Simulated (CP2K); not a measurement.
# C3H7F (SMILES CCCF), step by step, part 2 of 2

CP2K 2026.2. Earlier steps stand in the parts before.

### 5 Energy and forces at HF/QZV3P-GTH (core potential, admm exchange PBEX, admm type ADMM2) (run 11)

calc.inp

```
&GLOBAL
   PROJECT_NAME calc
   RUN_TYPE ENERGY_FORCE
   PRINT_LEVEL MEDIUM
&END GLOBAL

&FORCE_EVAL
   METHOD Quickstep
   &DFT
      BASIS_SET_FILE_NAME GTH_BASIS_SETS
      BASIS_SET_FILE_NAME BASIS_ADMM_UZH
      POTENTIAL_FILE_NAME POTENTIAL_UZH
      &QS
         METHOD GPW
         EPS_DEFAULT 1.0E-10
      &END QS
      # real-space grids
      &MGRID
         CUTOFF 400
         REL_CUTOFF 50
         NGRIDS 4
      &END MGRID
      &POISSON
         PERIODIC NONE
         POISSON_SOLVER MULTIPOLE
      &END POISSON
      # SCF settings
      &SCF
         SCF_GUESS ATOMIC
         EPS_SCF 1.0E-06
         MAX_SCF 40
         &OT
            MINIMIZER DIIS
            PRECONDITIONER FULL_ALL
         &END OT
         &OUTER_SCF
            EPS_SCF 1.0E-06
            MAX_SCF 10
         &END OUTER_SCF
      &END SCF
      &XC
         &XC_FUNCTIONAL NONE
         &END XC_FUNCTIONAL
         # exact exchange
         &HF
            FRACTION 1
            &SCREENING
               EPS_SCHWARZ 1.0E-09
            &END SCREENING
            &MEMORY
               MAX_MEMORY 1750
            &END MEMORY
         &END HF
      &END XC
      &AUXILIARY_DENSITY_MATRIX_METHOD
         ADMM_TYPE ADMM2
         EXCH_CORRECTION_FUNC PBEX
      &END AUXILIARY_DENSITY_MATRIX_METHOD
      # extra output
      &PRINT
         &MOMENTS
            PERIODIC F
            REFERENCE COM
            MAX_MOMENT 1
         &END MOMENTS
         &MO_CUBES
            NLUMO 5
            NHOMO -1
            WRITE_CUBE F
         &END MO_CUBES
         &HIRSHFELD OFF
         &END HIRSHFELD
      &END PRINT
   &END DFT
   &SUBSYS
      &CELL
         ABC 11.6 13.1 11.2
         PERIODIC NONE
      &END CELL
      &COORD
         C      5.187648     8.208604     5.587710
         C      6.410882     6.145246     5.148920
         C      5.931392     5.006416     6.037470
         F      4.636352     4.664006     5.724970
         H      4.122868     8.050714     5.435450
         H      5.519548     8.997324     4.917590
         H      5.345598     8.536294     6.613210
         H      6.277162     5.852346     4.105770
         H      7.477132     6.290086     5.330330
         H      5.930682     5.293726     7.094230
         H      6.533422     4.102676     5.895160
      &END COORD
      &KIND C
         BASIS_SET ORB QZV3P-GTH-q4
         BASIS_SET AUX_FIT admm-tzp-q4
         POTENTIAL GTH-PBE0-q4
      &END KIND
      &KIND F
         BASIS_SET ORB QZV3P-GTH-q7
         BASIS_SET AUX_FIT admm-tzp-q7
         POTENTIAL GTH-PBE0-q7
      &END KIND
      &KIND H
         BASIS_SET ORB QZV3P-GTH-q1
         BASIS_SET AUX_FIT admm-tzp-q1
         POTENTIAL GTH-PBE0-q1
      &END KIND
   &END SUBSYS
   &PRINT
      &FORCES ON
      &END FORCES
   &END PRINT
&END FORCE_EVAL
```

Command:

```
$ OMP_NUM_THREADS=2 cp2k.psmp -i calc.inp > calc.out 2>&1
```

What it wrote:

```text
CP2K| version string:                                       CP2K version 2026.2
[...]
 GLOBAL| Method name                                                        CP2K
[...]
 GLOBAL| Run type                                                   ENERGY_FORCE
[...]
 DFT| Spin restricted Kohn-Sham (RKS) calculation                            RKS
 DFT| Multiplicity                                                             1
[...]
 DFT| Charge                                                                   0
[...]
 QS| Method:                                                                 GPW
[...]
 QS| Density cutoff [a.u.]:                                                200.0
[...]
 QS| Relative density cutoff [a.u.]:                                        25.0
[...]
                             - Atoms:                                         11
[...]
                             - Spherical basis functions:                    215
[...]
 Number of electrons:                                                         26
[...]
     1 OT DIIS     0.15E+00    5.1     0.08976664       -41.9388134135 -4.19E+01
[...]
  *** SCF run converged in    17 steps ***
[...]
  Overlap energy of the core charge distribution:               0.00000244742989
  Self energy of the core charge distribution:               -115.25103318031842
  Core Hamiltonian energy:                                     33.30278341693693
  Hartree energy:                                              48.87048719749342
  Exchange-correlation energy:                                 -0.10493535644396
  Hartree-Fock Exchange energy:                               -11.15297253215065
  Total energy:                                               -44.33566800705278
[...]
 HOMO - LUMO gap [eV] :   11.169590
[...]
 ENERGY| Total FORCE_EVAL ( QS ) energy [hartree]            -44.335668007297727
[...]
```

Run time: 79 s. Hardware: 2 threads of Intel Xeon Platinum 8488C (Sapphire Rapids), shared host; peak memory 1.7 GiB.

### 6 Overview of the runs

```
run                                                               level                cell     partner  energy (Eh)  dipole moment (D)  HOMO energy (eV)  LUMO energy (eV)  wall time
  1    HF/SZV-GTH (core potential, admm exchange PBEX, admm type ADMM2)  (11.6, 13.1, 11.2)  bond moved   -43.798849               1.40            -11.48              0.63      2 min
  2   HF/DZVP-GTH (core potential, admm exchange PBEX, admm type ADMM2)  (11.1, 12.3, 11.2)        base   -44.425358               2.14            -12.84              6.89    1.8 min
  3   HF/DZVP-GTH (core potential, admm exchange PBEX, admm type ADMM2)  (11.6, 13.1, 11.2)  bond moved   -44.290650               2.07             -9.31              2.49    2.7 min
  4   HF/TZVP-GTH (core potential, admm exchange PBEX, admm type ADMM2)  (11.1, 12.3, 11.2)        base   -44.456873               2.07            -12.92              4.73       91 s
  5   HF/TZVP-GTH (core potential, admm exchange PBEX, admm type ADMM2)  (11.6, 13.1, 11.2)  bond moved   -44.322216               2.01             -9.39              2.10    2.4 min
  6  HF/TZV2P-GTH (core potential, admm exchange PBEX, admm type ADMM2)  (11.1, 12.3, 11.2)        base   -44.466454               1.99            -12.91              4.75    1.7 min
  7  HF/TZV2P-GTH (core potential, admm exchange PBEX, admm type ADMM2)  (11.6, 13.1, 11.2)  bond moved   -44.331401               1.93             -9.39              2.12    1.9 min
  8  HF/QZV2P-GTH (core potential, admm exchange PBEX, admm type ADMM2)  (11.1, 12.3, 11.2)        base   -44.470083               1.99            -12.91              2.75       87 s
  9  HF/QZV2P-GTH (core potential, admm exchange PBEX, admm type ADMM2)  (11.6, 13.1, 11.2)  bond moved   -44.334709               1.93             -9.39              1.77    1.9 min
 10  HF/QZV3P-GTH (core potential, admm exchange PBEX, admm type ADMM2)  (11.1, 12.3, 11.2)        base   -44.471156               1.98            -12.91              2.80       71 s
 11  HF/QZV3P-GTH (core potential, admm exchange PBEX, admm type ADMM2)  (11.6, 13.1, 11.2)  bond moved   -44.335668               1.92             -9.39              1.78       79 s
```

Convergence of the total energy of singlet C3H7F with the basis set, against the last point:

```
basis set  from the last (mEh)  wall time
 DZVP-GTH              +45.798    1.8 min
 TZVP-GTH              +14.283       91 s
TZV2P-GTH               +4.702    1.7 min
QZV2P-GTH               +1.073       87 s
QZV3P-GTH               +0.000       71 s
```

Convergence of the dipole moment of singlet C3H7F with the basis set, against the last point:

```
basis set  from the last (D)  wall time
 DZVP-GTH            +0.1587    1.8 min
 TZVP-GTH            +0.0928       91 s
TZV2P-GTH            +0.0123    1.7 min
QZV2P-GTH            +0.0085       87 s
QZV3P-GTH            +0.0000       71 s
```

### 7 Summary of results

What follows sums up all 2 parts.

| quantity | value |
| --- | --- |
| run 11, HF/QZV3P-GTH: total energy | -44.33567 Eh |
| run 11, HF/QZV3P-GTH: dipole moment | 1.92 D |
| run 11, HF/QZV3P-GTH: HOMO energy | -9.39 eV |
| run 11, HF/QZV3P-GTH: LUMO energy | 1.78 eV |
| run 11, HF/QZV3P-GTH: HOMO–LUMO gap | 11.17 eV |
| run 11, HF/QZV3P-GTH: largest force on an atom | 1.584 eV/Å |
| energy change with the C1–C2 bond stretched from 1.524 to 2.439 Å, HF/DZVP-GTH | 3.666 eV |
| energy change with the C1–C2 bond stretched from 1.524 to 2.439 Å, HF/TZVP-GTH | 3.664 eV |
| energy change with the C1–C2 bond stretched from 1.524 to 2.439 Å, HF/TZV2P-GTH | 3.675 eV |
| energy change with the C1–C2 bond stretched from 1.524 to 2.439 Å, HF/QZV2P-GTH | 3.684 eV |
| energy change with the C1–C2 bond stretched from 1.524 to 2.439 Å, HF/QZV3P-GTH | 3.687 eV |

In words: For the total energy of singlet C3H7F to stay within 10 mEh of the last point, TZV2P-GTH is the first point of the series from which all later ones do (1.7 min against 71 s). For the dipole moment of singlet C3H7F to stay within 0.1 D of the last point, TZVP-GTH is the first point of the series from which all later ones do (91 s against 71 s). For the dipole moment of singlet C3H7F to stay within 0.02 D of the last point, TZV2P-GTH is the first point of the series from which all later ones do (1.7 min against 71 s). Over runs 1, 3, 5, 7, 9, 11 the dipole moment (its size) runs from 1.40 D (HF/SZV-GTH) to 2.07 D (HF/DZVP-GTH). Over runs 1, 3, 5, 7, 9, 11 the HOMO–LUMO gap runs from 11.16 eV (HF/QZV2P-GTH) to 12.11 eV (HF/SZV-GTH). In run 1 the basis is minimal, so the values are rough. All runs together took 20 min, the longest 2.7 min.
